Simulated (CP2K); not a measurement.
# BOF (fluoro(oxo)borane) at PBE0/cc-pVTZ

Aim: the vertical singlet–triplet gap of BOF (fluoro(oxo)borane) at PBE0/cc-pVTZ, from 2 runs. 

The calculation is run with CP2K 2026.2.

4 further runs of the same task are left out: 3 that didn't finish, 1 set aside as unsound or not needed.

## 1. The system as given

BOF has 3 atoms, charge 0, and is taken as a singlet. SMILES: `O=BF`. The shape is that of a PBE0-D4/def2-TZVP optimisation.

Bond lengths: O1–B2 1.206 Å, B2–F3 1.282 Å. Angles: O1–B2–F3 180.0°.

## 2. The energy at PBE0/cc-pVTZ

File molecule.inp:

```
&GLOBAL
 PROJECT molecule
 RUN_TYPE ENERGY
 PRINT_LEVEL MEDIUM
&END GLOBAL

&FORCE_EVAL
 METHOD QS
 &DFT
  BASIS_SET_FILE_NAME ./cc_pvtz.basis
  POTENTIAL_FILE_NAME POTENTIAL
  # Quickstep
  &QS
   METHOD GAPW
   EPS_DEFAULT 1.0E-10
  &END QS
  # real-space grids
  &MGRID
   CUTOFF 280
   REL_CUTOFF 50
   NGRIDS 4
  &END MGRID
  &POISSON
   PERIODIC NONE
   POISSON_SOLVER MULTIPOLE
  &END POISSON
  # self-consistent field
  &SCF
   SCF_GUESS ATOMIC
   EPS_SCF 1.0E-06
   MAX_SCF 50
   &OT
    MINIMIZER DIIS
    PRECONDITIONER FULL_ALL
   &END OT
   &OUTER_SCF
    EPS_SCF 1.0E-06
    MAX_SCF 8
   &END OUTER_SCF
  &END SCF
  &XC
   &XC_FUNCTIONAL
    &HYB_GGA_XC_PBEH
    &END HYB_GGA_XC_PBEH
   &END XC_FUNCTIONAL
   # exact exchange
   &HF
    FRACTION 0.25
    &SCREENING
     EPS_SCHWARZ 1.0E-10
    &END SCREENING
    &MEMORY
     MAX_MEMORY 1050
    &END MEMORY
   &END HF
  &END XC
  &PRINT
   &MOMENTS
    PERIODIC F
    REFERENCE COM
    MAX_MOMENT 1
   &END MOMENTS
   &MO_CUBES
    NLUMO 3
    NHOMO -1
    WRITE_CUBE F
   &END MO_CUBES
   &LOWDIN ON
   &END LOWDIN
   &HIRSHFELD OFF
   &END HIRSHFELD
  &END PRINT
 &END DFT
 &SUBSYS
  # vacuum box
  &CELL
   ABC 9 8.1 8
   PERIODIC NONE
  &END CELL
  &COORD
   O      0.983100    -0.565100     0.479900
   B      0.020300    -0.011600     0.009900
   F     -1.003400     0.576800    -0.489800
  &END COORD
  &TOPOLOGY
   &CENTER_COORDINATES
   &END CENTER_COORDINATES
  &END TOPOLOGY
  &KIND O
   BASIS_SET cc-pVTZ
   POTENTIAL ALL
   LEBEDEV_GRID 194
   RADIAL_GRID 100
  &END KIND
  &KIND B
   BASIS_SET cc-pVTZ
   POTENTIAL ALL
   LEBEDEV_GRID 194
   RADIAL_GRID 100
  &END KIND
  &KIND F
   BASIS_SET cc-pVTZ
   POTENTIAL ALL
   LEBEDEV_GRID 194
   RADIAL_GRID 100
  &END KIND
 &END SUBSYS
&END FORCE_EVAL
```

Run with:

```bash
$ OMP_NUM_THREADS=1 cp2k.psmp -i molecule.inp > molecule.out 2>&1
```

Output:

```text
CP2K| version string:                                       CP2K version 2026.2
[...]
 GLOBAL| Method name                                                        CP2K
[...]
 GLOBAL| Run type                                                         ENERGY
[...]
 DFT| Spin restricted Kohn-Sham (RKS) calculation                            RKS
 DFT| Multiplicity                                                             1
[...]
 DFT| Charge                                                                   0
[...]
 FUNCTIONAL| HYB_GGA_XC_PBEH:
[...]
 QS| Method:                                                                GAPW
[...]
 QS| Density cutoff [a.u.]:                                                140.0
[...]
 QS| Relative density cutoff [a.u.]:                                        25.0
[...]
                             - Atoms:                                          3
[...]
                             - Spherical basis functions:                     90
[...]
 Number of electrons:                                                         22
[...]
     1 OT DIIS     0.15E+00   12.0     0.24377672      -193.1696422775 -1.93E+02
[...]
    22 OT DIIS     0.15E+00    0.9     0.00000082      -199.8691153796 -5.68E-10
  *** SCF run converged in    22 steps ***
[...]
  Overlap energy of the core charge distribution:               0.00010063930788
  Self energy of the core charge distribution:               -193.72584772147366
  Core Hamiltonian energy:                                    -17.53890289831707
  Hartree energy:                                              32.12512583740527
  Exchange-correlation energy:                                 -6.94764295063659
  Hartree-Fock Exchange energy:                                -5.55167701625980
[...]
                     Mulliken Population Analysis
 #  Atom  Element  Kind  Atomic population                           Net charge
       1     O        1          8.193033                             -0.193033
       2     B        2          4.658012                              0.341988
       3     F        3          9.148955                             -0.148955
 # Total charge                             22.000000                  0.000000
[...]
  Dipole moment [Debye]
    X= -0.1683217E+01 Y=  0.9733378E+00 Z= -0.8269647E+00  Total=      2.1129306
[...]
 WARNING : did not converge in ot_eigensolver
 number of iterations          299  exceeded maximum
 current gradient / target gradient   1.9407464661665665E-004  /    1.0000000000000001E-005
[...]
 HOMO - LUMO gap [eV] :   10.166716
 ENERGY| Total FORCE_EVAL ( QS ) energy [hartree]           -199.869115379632632
[...]
```

It took 32 s on 1 thread of Arm Neoverse V1, shared host; peak memory 0.45 GiB.

## 3. The triplet at the same level

File gas.inp:

```
&GLOBAL
  PROJECT gas
  RUN_TYPE ENERGY
  PRINT_LEVEL MEDIUM
&END GLOBAL

&FORCE_EVAL
  METHOD QUICKSTEP
  &DFT
    BASIS_SET_FILE_NAME ./cc_pvtz.basis
    POTENTIAL_FILE_NAME POTENTIAL
    MULTIPLICITY 3
    UKS T
    &QS
      METHOD GAPW
      EPS_DEFAULT 1.0E-10
    &END QS
    ! real-space grids
    &MGRID
      CUTOFF 280
      REL_CUTOFF 50
      NGRIDS 4
    &END MGRID
    ! isolated system
    &POISSON
      PERIODIC NONE
      POISSON_SOLVER MULTIPOLE
    &END POISSON
    &SCF
      SCF_GUESS ATOMIC
      EPS_SCF 1.0E-06
      MAX_SCF 30
      &OT
        MINIMIZER DIIS
        PRECONDITIONER FULL_ALL
      &END OT
      &OUTER_SCF
        EPS_SCF 1.0E-06
        MAX_SCF 10
      &END OUTER_SCF
    &END SCF
    ! exchange and correlation
    &XC
      &XC_FUNCTIONAL
        &HYB_GGA_XC_PBEH
        &END HYB_GGA_XC_PBEH
      &END XC_FUNCTIONAL
      ! exact exchange
      &HF
        FRACTION 0.25
        &SCREENING
          EPS_SCHWARZ 1.0E-10
        &END SCREENING
        &MEMORY
          MAX_MEMORY 1050
        &END MEMORY
      &END HF
    &END XC
    ! extra output
    &PRINT
      &MOMENTS
        PERIODIC F
        REFERENCE COM
        MAX_MOMENT 1
      &END MOMENTS
      &MO_CUBES
        NLUMO 1
        NHOMO -1
        WRITE_CUBE F
      &END MO_CUBES
      &LOWDIN ON
      &END LOWDIN
      &HIRSHFELD OFF
      &END HIRSHFELD
    &END PRINT
  &END DFT
  ! structure
  &SUBSYS
    ! vacuum box
    &CELL
      ABC 9 8.1 8
      PERIODIC NONE
    &END CELL
    &COORD
      O      0.983100    -0.565100     0.479900
      B      0.020300    -0.011600     0.009900
      F     -1.003400     0.576800    -0.489800
    &END COORD
    &TOPOLOGY
      &CENTER_COORDINATES
      &END CENTER_COORDINATES
    &END TOPOLOGY
    &KIND O
      BASIS_SET cc-pVTZ
      POTENTIAL ALL
      LEBEDEV_GRID 194
      RADIAL_GRID 100
    &END KIND
    &KIND B
      BASIS_SET cc-pVTZ
      POTENTIAL ALL
      LEBEDEV_GRID 194
      RADIAL_GRID 100
    &END KIND
    &KIND F
      BASIS_SET cc-pVTZ
      POTENTIAL ALL
      LEBEDEV_GRID 194
      RADIAL_GRID 100
    &END KIND
  &END SUBSYS
&END FORCE_EVAL
```

Run with:

```bash
$ OMP_NUM_THREADS=1 cp2k.psmp -i gas.inp > gas.out 2>&1
```

Output:

```text
CP2K| version string:                                       CP2K version 2026.2
[...]
 GLOBAL| Method name                                                        CP2K
[...]
 GLOBAL| Run type                                                         ENERGY
[...]
 DFT| Spin unrestricted (spin-polarized) Kohn-Sham calculation               UKS
 DFT| Multiplicity                                                             3
[...]
 DFT| Charge                                                                   0
[...]
 FUNCTIONAL| HYB_GGA_XC_PBEH:
[...]
 QS| Method:                                                                GAPW
[...]
 QS| Density cutoff [a.u.]:                                                140.0
[...]
 QS| Relative density cutoff [a.u.]:                                        25.0
[...]
                             - Atoms:                                          3
[...]
                             - Spherical basis functions:                     90
[...]
 Number of electrons:                                                         12
[...]
     1 OT DIIS     0.15E+00   12.6     0.18507333      -188.1811836918 -1.88E+02
[...]
    22 OT DIIS     0.15E+00    1.5     0.00000083      -199.5844381502 -3.28E-09
  *** SCF run converged in    22 steps ***
[...]
  Overlap energy of the core charge distribution:               0.00010063930788
  Self energy of the core charge distribution:               -193.72584772147366
  Core Hamiltonian energy:                                    -17.50955158025991
  Hartree energy:                                              32.30882189357849
  Exchange-correlation energy:                                 -6.89161374760320
  Hartree-Fock Exchange energy:                                -5.53590839348914
[...]
                     Mulliken Population Analysis
 #  Atom  Element  Kind  Atomic population (alpha,beta) Net charge  Spin moment
       1     O        1         4.209058     3.442147     0.348795     0.766911
       2     B        2         3.258152     2.078814    -0.336966     1.179339
       3     F        3         4.532790     4.479039    -0.011829     0.053750
 # Total charge and spin       12.000000    10.000000     0.000000     2.000000
[...]
  Dipole moment [Debye]
    X=  0.3997391E+00 Y= -0.2511067E+00 Z=  0.2098857E+00  Total=      0.5166216
[...]
 HOMO - LUMO gap [eV] :    4.343707
 ENERGY| Total FORCE_EVAL ( QS ) energy [hartree]           -199.584438150206694
[...]
```

Wall time 91 s (1 thread of Arm Neoverse V1, shared host); peak memory 0.52 GiB.

## 4. Results

At PBE0/cc-pVTZ:

| quantity | value |
| --- | --- |
| singlet: total energy | -199.86912 Eh |
| singlet: dipole moment | 2.11 D |
| singlet: HOMO energy | -10.21 eV |
| singlet: LUMO energy | -0.05 eV |
| singlet: HOMO–LUMO gap | 10.17 eV |
| triplet: total energy | -199.58444 Eh |
| triplet: dipole moment | 0.52 D |
| triplet: HOMO energy (highest over α and β) | -3.20 eV |
| triplet: ⟨S²⟩ | 2.002 |
| vertical energy of the triplet above the singlet | 7.746 eV |

What this shows: At this shape the triplet lies 7.75 eV (747 kJ/mol) above the singlet.
